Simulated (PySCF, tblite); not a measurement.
# C₃H₆OS: Lewis adducts, NMR shifts, part 2 of 2

tblite 0.8.0 and PySCF 2.14.0. Atoms count from 0.

## Step 11: Single point (C3H7OS−): wB97X-D3(BJ)/ma-def2-TZVP

Geometry: PBE0-D3(BJ)/ma-def2-SVP.

What the job is given:

```
{"job": {"kind": "sp", "xc": "wB97X", "basis": "ma-def2-TZVP", "d3": "d3bj", "grid": 2}, "charge": -1, "multiplicity": 1}
C      1.381969    -0.004331    -0.272108
C      0.215645    -0.379065     0.672799
O      0.309558    -1.587788     1.190775
C     -1.144217    -0.226732    -0.082927
S     -1.606839     1.473156    -0.622996
H      1.430084    -0.743920    -1.091114
H      1.293218     1.007964    -0.707237
H      2.326035    -0.072742     0.291778
H     -1.930511    -0.613500     0.581266
H     -1.125654    -0.845969    -0.994923
H     -1.006575     2.085505     0.426109
H      0.178394     0.476373     1.443474
```

Log:

```text
coarse grid: 10312 points
cycle   1  E = -591.9312086999  dE =  4.806e-01  |g| = 9.660e-01  |ddm| = 2.407e+00
cycle   2  E = -590.6386920050  dE =  1.293e+00  |g| = 2.416e+00  |ddm| = 4.333e+01
cycle   3  E = -592.1177888372  dE = -1.479e+00  |g| = 2.300e-01  |ddm| = 4.278e+01
cycle   4  E = -592.1319847013  dE = -1.420e-02  |g| = 1.122e-01  |ddm| = 7.097e-01
cycle   5  E = -592.1349174006  dE = -2.933e-03  |g| = 2.039e-02  |ddm| = 2.959e-01
cycle   6  E = -592.1350676015  dE = -1.502e-04  |g| = 7.796e-03  |ddm| = 1.950e-01
cycle   7  E = -592.1350919487  dE = -2.435e-05  |g| = 2.720e-03  |ddm| = 8.011e-02
cycle   8  E = -592.1350961447  dE = -4.196e-06  |g| = 7.062e-04  |ddm| = 5.009e-02
final grid: 94184 points
cycle   9  E = -592.1319871367  dE = -3.807e-05  |g| = 4.953e-03  |ddm| = 4.868e-02
cycle  10  E = -592.1319858374  dE =  1.299e-06  |g| = 5.837e-03  |ddm| = 1.695e-02
cycle  11  E = -592.1319914872  dE = -5.650e-06  |g| = 6.028e-04  |ddm| = 7.340e-03
cycle  12  E = -592.1319915719  dE = -8.472e-08  |g| = 2.255e-04  |ddm| = 3.404e-03
cycle  13  E = -592.1319915923  dE = -2.046e-08  |g| = 6.222e-05  |ddm| = 1.528e-03
cycle  14  E = -592.1319915953  dE = -2.995e-09  |g| = 2.751e-05  |ddm| = 1.135e-03
converged SCF energy = -592.1319915953
```

Run time: 9.5 s. Hardware: 1 thread of Arm Neoverse V2, shared host; peak memory 0.97 GiB.

## Step 12: Single point (C3H7OS−): wB97X-D3(BJ)/ma-def2-TZVP in dichloromethane

Geometry: PBE0-D3(BJ)/ma-def2-SVP.

Settings changed since step 11:

```diff
@@ -1,2 +1,2 @@
-{"job": {"kind": "sp", "xc": "wB97X", "basis": "ma-def2-TZVP", "d3": "d3bj", "grid": 2}, "charge": -1, "multiplicity": 1}
+{"job": {"kind": "sp", "xc": "wB97X", "basis": "ma-def2-TZVP", "d3": "d3bj", "grid": 2, "solvent": "dichloromethane"}, "charge": -1, "multiplicity": 1}
 C      1.381969    -0.004331    -0.272108
```

Log:

```text
final grid: 94184 points
cycle   1  E = -592.2204755175  dE = -3.490e-03  |g| = 5.040e-02  |ddm| = 1.099e+00
cycle   2  E = -592.2206646361  dE = -1.891e-04  |g| = 5.851e-02  |ddm| = 3.019e-01
cycle   3  E = -592.2212617795  dE = -5.971e-04  |g| = 6.370e-03  |ddm| = 7.639e-02
cycle   4  E = -592.2212969020  dE = -3.512e-05  |g| = 3.914e-03  |ddm| = 9.385e-02
cycle   5  E = -592.2213036415  dE = -6.739e-06  |g| = 7.104e-04  |ddm| = 2.795e-02
cycle   6  E = -592.2213041965  dE = -5.550e-07  |g| = 2.386e-04  |ddm| = 5.379e-03
cycle   7  E = -592.2213042645  dE = -6.809e-08  |g| = 1.008e-04  |ddm| = 2.448e-03
cycle   8  E = -592.2213042722  dE = -7.605e-09  |g| = 3.071e-05  |ddm| = 6.819e-04
converged SCF energy = -592.2213042722
```

Run time: 9.3 s. Hardware: 1 thread of Arm Neoverse V2, shared host; peak memory 1.1 GiB.

## Step 13: Single point (C₃H₆OS): wB97X-D3(BJ)/ma-def2-TZVP in dichloromethane

Geometry: PBE0-D3(BJ)/ma-def2-SVP.

What the job is given:

```
{"job": {"kind": "sp", "xc": "wB97X", "basis": "ma-def2-TZVP", "d3": "d3bj", "grid": 2, "solvent": "dichloromethane"}, "charge": 0, "multiplicity": 1}
C      1.450773    -0.158694    -0.350896
C      0.227270    -0.446610     0.474413
O      0.283278    -0.840756     1.615915
C     -1.118698    -0.211555    -0.185666
S     -1.532950     1.562373    -0.161817
H      1.578947    -0.969244    -1.087910
H      1.336456     0.781407    -0.910228
H      2.340661    -0.116784     0.288932
H     -1.893014    -0.795290     0.329809
H     -1.100183    -0.486782    -1.250835
H     -1.561996     1.686530     1.182769
```

Log:

```text
final grid: 88816 points
cycle   1  E = -591.5299248319  dE = -9.320e-04  |g| = 3.298e-02  |ddm| = 2.749e-01
cycle   2  E = -591.5299065529  dE =  1.828e-05  |g| = 3.992e-02  |ddm| = 9.028e-02
cycle   3  E = -591.5301756772  dE = -2.691e-04  |g| = 3.619e-03  |ddm| = 2.250e-02
cycle   4  E = -591.5301839764  dE = -8.299e-06  |g| = 1.053e-03  |ddm| = 2.526e-02
cycle   5  E = -591.5301844849  dE = -5.085e-07  |g| = 3.653e-04  |ddm| = 4.168e-03
cycle   6  E = -591.5301845356  dE = -5.073e-08  |g| = 9.365e-05  |ddm| = 9.704e-04
cycle   7  E = -591.5301845413  dE = -5.672e-09  |g| = 3.305e-05  |ddm| = 4.661e-04
converged SCF energy = -591.5301845413
```

Run time: 7 s. Hardware: 1 thread of Arm Neoverse V2, shared host; peak memory 1.1 GiB.

## Step 14: Lewis adducts: wB97X-D3(BJ)/ma-def2-TZVP

This step combines the energies above: geometries from PBE0-D3(BJ)/ma-def2-SVP, zero-point and thermal terms from PBE0-D3(BJ)/ma-def2-SVP.

Settings changed since step 13:

```diff
@@ -1,2 +1,2 @@
-{"job": {"kind": "sp", "xc": "wB97X", "basis": "ma-def2-TZVP", "d3": "d3bj", "grid": 2, "solvent": "dichloromethane"}, "charge": 0, "multiplicity": 1}
+{"job": {"kind": "la", "atoms": [1], "partners": ["H-", "F-"], "geom": {"xc": "PBE0", "basis": "ma-def2-SVP", "d3": "d3bj", "grid": 1}, "hess": 1, "level": {"xc": "wB97X", "basis": "ma-def2-TZVP", "d3": "d3bj", "solvents": ["dichloromethane"]}}, "charge": 0, "multiplicity": 1}
 C      1.450773    -0.158694    -0.350896
```

Output (the driver's rows laid out field by field):

```text
Lewis adducts, wB97X-D3(BJ)/ma-def2-TZVP // PBE0-D3(BJ)/ma-def2-SVP

row 1
  formula                 C3H7OS
  charge                  -1
  multiplicity            1
  smiles                  C[C@H]([O-])CS
  kept                    yes
  pieces                  1
  point_group             C1
  partner                 H-
  start_atom              1
  bound_to                1 C 1.152
  nearest                 1 C 1.152
  parent_bonds_kept       yes
  electronic              187.05
  enthalpy                170.98
  free_energy             138.0
  solution                dichloromethane 88.6
  partner_charge          -0.01
```

It took 7.4 min on 1 thread of Arm Neoverse V2, shared host.

Some single points behind these values are not shown above.

Energy given off on binding (kJ/mol, gas phase, 298 K for the thermal columns):

| partner | nearest atom | electronic | enthalpy | free energy |
| --- | --- | --- | --- | --- |
| H- | C1, 1.15 Å | 187.1 | 171.0 | 138.0 |

Enthalpies in a continuum (kJ/mol, same sign): dichloromethane: H- 88.6.

## Step 15: NMR shifts: GIAO PBE0/pcSseg-1

Settings changed since step 14:

```diff
@@ -1,2 +1,2 @@
-{"job": {"kind": "la", "atoms": [1], "partners": ["H-", "F-"], "geom": {"xc": "PBE0", "basis": "ma-def2-SVP", "d3": "d3bj", "grid": 1}, "hess": 1, "level": {"xc": "wB97X", "basis": "ma-def2-TZVP", "d3": "d3bj", "solvents": ["dichloromethane"]}}, "charge": 0, "multiplicity": 1}
+{"job": {"kind": "nmr", "xc": "PBE0", "basis": "pcSseg-1", "pop": false}, "charge": 0, "multiplicity": 1}
 C      1.450773    -0.158694    -0.350896
```

Level: GIAO PBE0/pcSseg-1 NMR shielding, non-relativistic, gas phase.

Log:

```text
coarse grid: 9688 points
cycle   1  E = -590.7758382331  dE =  5.420e-01  |g| = 7.706e-01  |ddm| = 2.889e+00
cycle   2  E = -590.3898833496  dE =  3.860e-01  |g| = 1.607e+00  |ddm| = 2.394e+00
cycle   3  E = -590.8924546694  dE = -5.026e-01  |g| = 1.328e-01  |ddm| = 1.870e+00
cycle   4  E = -590.8963462178  dE = -3.892e-03  |g| = 5.338e-02  |ddm| = 1.526e-01
cycle   5  E = -590.8970038721  dE = -6.577e-04  |g| = 9.146e-03  |ddm| = 4.617e-02
cycle   6  E = -590.8970219549  dE = -1.808e-05  |g| = 3.502e-03  |ddm| = 1.226e-02
cycle   7  E = -590.8970243687  dE = -2.414e-06  |g| = 1.039e-03  |ddm| = 3.691e-03
final grid: 88816 points
cycle   8  E = -590.9399241326  dE = -3.356e-06  |g| = 1.239e-02  |ddm| = 1.969e-02
cycle   9  E = -590.9398410927  dE =  8.304e-05  |g| = 2.436e-02  |ddm| = 2.548e-02
cycle  10  E = -590.9399530344  dE = -1.119e-04  |g| = 1.830e-03  |ddm| = 1.811e-02
cycle  11  E = -590.9399537555  dE = -7.211e-07  |g| = 1.606e-04  |ddm| = 1.734e-03
cycle  12  E = -590.9399537614  dE = -5.918e-09  |g| = 7.444e-05  |ddm| = 2.489e-04
cycle  13  E = -590.9399537628  dE = -1.391e-09  |g| = 1.771e-05  |ddm| = 8.566e-05
cycle  14  E = -590.9399537629  dE = -7.844e-11  |g| = 3.463e-06  |ddm| = 1.823e-05
converged SCF energy = -590.9399537629

GIAO shielding tensors (ppm)
atom      isotropic    diamagn.    paramagn.     s11        s22        s33       span
  0 C      157.560     252.199     -94.639    134.513    149.803    188.363     53.850
  1 C      -22.811     248.646    -271.458   -112.404    -54.454     98.423    210.827
  2 O     -348.690     400.163    -748.852   -934.347   -426.573    314.851   1249.198
  3 C      148.020     253.010    -104.991    131.618    142.518    169.924     38.306
  4 S      584.703    1055.020    -470.317    458.053    494.182    801.873    343.820
  5 H       29.372      29.045       0.327     26.109     28.120     33.886      7.777
  6 H       28.233      29.699      -1.466     24.180     30.107     30.413      6.232
  7 H       29.498      29.061       0.437     26.345     27.372     34.778      8.433
  8 H       28.393      30.319      -1.926     23.722     26.941     34.514     10.792
  9 H       28.718      30.724      -2.007     25.330     27.184     33.639      8.309
 10 H       29.304      29.279       0.025     22.246     27.215     38.453     16.207
```

Wall time 5.9 s (1 thread of Arm Neoverse V2, shared host); peak memory 0.61 GiB.

No reference compound was run at this level, so shieldings alone are listed. Atoms listed in one row are averaged.

| atoms | environment | σ (ppm) |
| --- | --- | --- |
| C1 | ketone carbonyl carbon | -22.8 |
| C3 | sp3 CH2 bonded to S, α to a carbonyl | 148.0 |
| C0 | methyl carbon α to a carbonyl | 157.6 |
| H8, H9 | hydrogen on an sp3 CH2 bonded to S, α to a carbonyl | 28.56 |
| H5, H6, H7 | hydrogen on a methyl carbon α to a carbonyl | 29.03 |
| H10 | hydrogen on a thiol sulfur | 29.30 |
| O2 | ketone oxygen | -348.7 |
| S4 | thiol sulfur | 585 |

## Step 16: NMR shifts (C3H7OS−): GIAO PBE0/pcSseg-1

What the job is given:

```
{"job": {"kind": "nmr", "xc": "PBE0", "basis": "pcSseg-1", "pop": false}, "charge": -1, "multiplicity": 1}
C      1.381969    -0.004331    -0.272108
C      0.215645    -0.379065     0.672799
O      0.309558    -1.587788     1.190775
C     -1.144217    -0.226732    -0.082927
S     -1.606839     1.473156    -0.622996
H      1.430084    -0.743920    -1.091114
H      1.293218     1.007964    -0.707237
H      2.326035    -0.072742     0.291778
H     -1.930511    -0.613500     0.581266
H     -1.125654    -0.845969    -0.994923
H     -1.006575     2.085505     0.426109
H      0.178394     0.476373     1.443474
```

Method: GIAO PBE0/pcSseg-1 NMR shielding, non-relativistic, gas phase.

Log:

```text
coarse grid: 10312 points
cycle   1  E = -591.2846535505  dE =  4.099e-01  |g| = 9.660e-01  |ddm| = 2.959e+00
cycle   2  E = -587.0361293482  dE =  4.249e+00  |g| = 3.312e+00  |ddm| = 1.478e+01
cycle   3  E = -591.4382563576  dE = -4.402e+00  |g| = 4.123e-01  |ddm| = 1.460e+01
cycle   4  E = -591.4849972572  dE = -4.674e-02  |g| = 1.811e-01  |ddm| = 8.759e-01
cycle   5  E = -591.4923638771  dE = -7.367e-03  |g| = 3.749e-02  |ddm| = 2.629e-01
cycle   6  E = -591.4926910984  dE = -3.272e-04  |g| = 1.644e-02  |ddm| = 6.104e-02
cycle   7  E = -591.4927514024  dE = -6.030e-05  |g| = 3.411e-03  |ddm| = 1.997e-02
cycle   8  E = -591.4927537832  dE = -2.381e-06  |g| = 1.547e-03  |ddm| = 5.888e-03
final grid: 94184 points
cycle   9  E = -591.5358349946  dE = -1.030e-05  |g| = 1.216e-02  |ddm| = 2.529e-02
cycle  10  E = -591.5357777298  dE =  5.726e-05  |g| = 2.092e-02  |ddm| = 3.577e-02
cycle  11  E = -591.5358636759  dE = -8.595e-05  |g| = 2.225e-03  |ddm| = 2.746e-02
cycle  12  E = -591.5358647922  dE = -1.116e-06  |g| = 2.689e-04  |ddm| = 4.066e-03
cycle  13  E = -591.5358648094  dE = -1.721e-08  |g| = 1.069e-04  |ddm| = 4.830e-04
cycle  14  E = -591.5358648121  dE = -2.710e-09  |g| = 2.175e-05  |ddm| = 1.608e-04
cycle  15  E = -591.5358648122  dE = -1.210e-10  |g| = 6.687e-06  |ddm| = 3.638e-05
converged SCF energy = -591.5358648122

GIAO shielding tensors (ppm)
atom      isotropic    diamagn.    paramagn.     s11        s22        s33       span
  0 C      153.890     249.326     -95.435    133.480    145.786    182.406     48.926
  1 C       90.351     232.953    -142.602     40.795     82.820    147.437    106.642
  2 O      112.780     398.251    -285.471    -60.294    148.504    250.130    310.424
  3 C      144.000     250.856    -106.857    125.297    140.324    166.377     41.080
  4 S      639.413    1055.989    -416.576    511.616    580.707    825.917    314.301
  5 H       31.312      30.944       0.369     28.129     31.097     34.711      6.582
  6 H       29.638      30.853      -1.215     24.604     31.053     33.258      8.654
  7 H       30.591      30.522       0.070     27.600     28.594     35.580      7.980
  8 H       29.115      31.749      -2.634     22.834     29.756     34.755     11.921
  9 H       30.594      31.839      -1.244     28.251     29.472     34.060      5.810
 10 H       30.079      30.489      -0.410     22.648     29.516     38.073     15.425
 11 H       26.491      28.625      -2.134     22.766     26.818     29.890      7.124
```

It took 7 s on 1 thread of Arm Neoverse V2, shared host; peak memory 0.7 GiB.

No reference compound was run at this level, so shieldings alone are listed. Atoms listed in one row are averaged.

| atoms | environment | σ (ppm) |
| --- | --- | --- |
| C1 | carbon bonded to 2 C, O, H | 90.4 |
| C3 | carbon bonded to C, S, 2 H | 144.0 |
| C0 | carbon bonded to C, 3 H | 153.9 |
| H11 | hydrogen on a carbon bonded to 2 C, O | 26.49 |
| H8 | hydrogen on a carbon bonded to C, S | 29.11 |
| H10 | hydrogen on a sulfur bonded to C | 30.08 |
| H5, H6, H7 | hydrogen on a carbon bonded to C | 30.51 |
| H9 | hydrogen on a carbon bonded to C, S | 30.59 |
| O2 | oxygen bonded to C | 112.8 |
| S4 | sulfur bonded to C, H | 639 |

## Step 17: Spectra of the species

What the job is given:

```
{"job": {"kind": "la", "atoms": [1], "partners": ["H-", "F-"], "geom": {"xc": "PBE0", "basis": "ma-def2-SVP", "d3": "d3bj", "grid": 1}, "hess": 1, "level": {"xc": "wB97X", "basis": "ma-def2-TZVP", "d3": "d3bj", "solvents": ["dichloromethane"]}, "spectra": true}, "charge": 0, "multiplicity": 1}
C      1.450773    -0.158694    -0.350896
C      0.227270    -0.446610     0.474413
O      0.283278    -0.840756     1.615915
C     -1.118698    -0.211555    -0.185666
S     -1.532950     1.562373    -0.161817
H      1.578947    -0.969244    -1.087910
H      1.336456     0.781407    -0.910228
H      2.340661    -0.116784     0.288932
H     -1.893014    -0.795290     0.329809
H     -1.100183    -0.486782    -1.250835
H     -1.561996     1.686530     1.182769
```

Log:

```text
nmr CC(=O)CS +0: GIAO PBE0/pcSseg-1 NMR shielding, non-relativistic, gas phase
nmr C[C@H]([O-])CS -1: GIAO PBE0/pcSseg-1 NMR shielding, non-relativistic, gas phase
```

It took 13 s on 1 thread of Arm Neoverse V2, shared host; peak memory 0.7 GiB.

This step only lists the spectra that were run on the species above.

## Step 18: Summary of results

The summary covers parts 1 to 2.

```
                                                                    quantity                                                                              value
                                   strongest single infrared mode (GFN2-xTB)                                                              1773 cm⁻¹, 322 km/mol
                                                zero-point energy (GFN2-xTB)                                                                      51.1 kcal/mol
                                                                 point group                                                                                 C1
                                        rotational constants (main isotopes)                                                               7.12, 2.45, 2.12 GHz
                      binding enthalpy (−ΔH), H- (wB97X-D3(BJ)/ma-def2-TZVP)                                                                       171.0 kJ/mol
shieldings of C, H, O, S (PBE0/pcSseg-1, a mean where the table joins atoms)  C1 -22.8, C3 148.0, C0 157.6, H8 28.6, H5 29.0, H10 29.3, O2 -348.7, S4 584.7 ppm
```

In words: No mode is imaginary among the 27: a minimum at this level. The strongest single mode, at 1773 cm⁻¹, moves mainly C1 and O2. Unscaled tight-binding wavenumbers are off by several per cent, some by more. Its intensities can rank the bands wrongly. Relaxing lowered the energy by 0.037 eV in 3 steps; the close pair that moved most is S4–H10, from 1.331 to 1.351 Å (PBE0/ma-def2-SVP). The binding enthalpy (−ΔH) at H- is 171.0 kJ/mol at wB97X-D3(BJ)/ma-def2-TZVP; zero-point and thermal terms move it by -16.1 kJ/mol from the electronic value. At PBE0/pcSseg-1: The widest tensor belongs to O2: span 1249 ppm, with a paramagnetic part of -749 ppm.

The anion's highest level is positive in at least one run, so there the basis alone may hold the extra electron.
